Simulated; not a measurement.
Input file for the program: R-CCSD(T)/aug-cc-pV(D+d)Z on C2H4 (SMILES C=C) with ghost functions, monomers drawn apart or pushed together. Files ending in .json are basis or fitting sets from the Basis Set Exchange.

Input:
```yaml
crystal:
  periodic: [false, false, false]
  atoms:
    - {symbol: C, position_ang: [0.49074101, -0.01534055, 0.01815899]}
    - {symbol: C, position_ang: [-0.80890597, 0.21795925, 0.12473274]}
    - {symbol: H, position_ang: [1.21802277, 0.54424305, 0.59331307]}
    - {symbol: H, position_ang: [0.88058685, -0.77579937, -0.64766258]}
    - {symbol: H, position_ang: [-1.53757281, -0.34111743, -0.44987396]}
    - {symbol: H, position_ang: [-1.19579271, 0.97847724, 0.79194922]}
basis:
  gaussian:
    orbitals: aug-cc-pV_D+d_Z.json
    ghost_atoms:
      - {symbol: C, position_ang: [-0.66365694, -1.08665131, 5.10372103]}
      - {symbol: Si, position_ang: [0.62986978, 0.26630472, 5.19455303]}
      - {symbol: H, position_ang: [-1.61779071, -0.74029044, 5.50528939]}
      - {symbol: H, position_ang: [-0.35226326, -1.96018850, 5.67944595]}
      - {symbol: H, position_ang: [-0.81899800, -1.39466263, 4.06914793]}
      - {symbol: H, position_ang: [0.19893838, 1.46381199, 4.43210269]}
      - {symbol: H, position_ang: [1.92173453, -0.19788866, 4.63315134]}
      - {symbol: H, position_ang: [0.85900286, 0.67777098, 6.60198997]}
magnetization: {spin_polarized: false}
correlation: {method: ccsd_t, electrons: outside_noble_gas}
scf: {lower_state_search: off}
```

The log:

```
WARN dft: RAYON_NUM_THREADS=2 ignored (pool sized by the plan → 2); use --threads N
Functional definition: HF
these checks for a lower state are left out or cut short: stability, starts, cluster_reference, orbital_swaps, neighbouring_geometries, increment
integrals: 0.74 GiB planned
1612 factors; integrals over basis functions are off by at most 1.5e-3 eV
mean field: 0.49 GiB planned
mean field evaluation 1: about -2121.8812 eV, gradient 2.6e1 eV
mean field evaluation 2: about -2121.8813 eV, gradient 2.6e1 eV
mean field evaluation 4: about -2123.6651 eV, gradient 1.9e0 eV
mean field evaluation 8: about -2123.6790 eV, gradient 8.2e-5 eV
mean field -2123.67897110 eV, -78.0437627067 hartree, gradient 1.1e-6 eV, S^2 0.000000; 0 other end points of the search recorded, 0 dependent functions left out
2 core orbitals not correlated
reference -2123.67897110 eV, -78.0437627067 hartree; 6, 6 occupied and 183, 183 virtual orbitals, 1612 factors
second order -7.73893749 eV of doubles, -0.00000000 eV of singles
coupled cluster: 2.32 GiB planned
cycle   1  -8.24359076 eV  change   -5.0e-1 eV  update   6.1e-2
cycle   2  -8.49524897 eV  change   -2.5e-1 eV  update   2.1e-2
cycle   3  -8.53095667 eV  change   -3.6e-2 eV  update   8.0e-3
cycle   4  -8.53180690 eV  change   -8.5e-4 eV  update   2.5e-3
cycle   5  -8.53191770 eV  change   -1.1e-4 eV  update   5.5e-4
cycle   6  -8.53192306 eV  change   -5.4e-6 eV  update   1.6e-4
cycle   7  -8.53194012 eV  change   -1.7e-5 eV  update   3.4e-5
cycle   8  -8.53194816 eV  change   -8.0e-6 eV  update   1.1e-5
perturbative correction -0.30080422 eV, -0.0110543513 hartree
Total energy: -2132.51172349 eV, -78.3683603699 hartree
Checks for a lower state left out: stability, starts, cluster_reference, orbital_swaps, neighbouring_geometries, increment
```

The calculation finished and met its thresholds.

Cost: about 40 core-seconds (a rough figure).
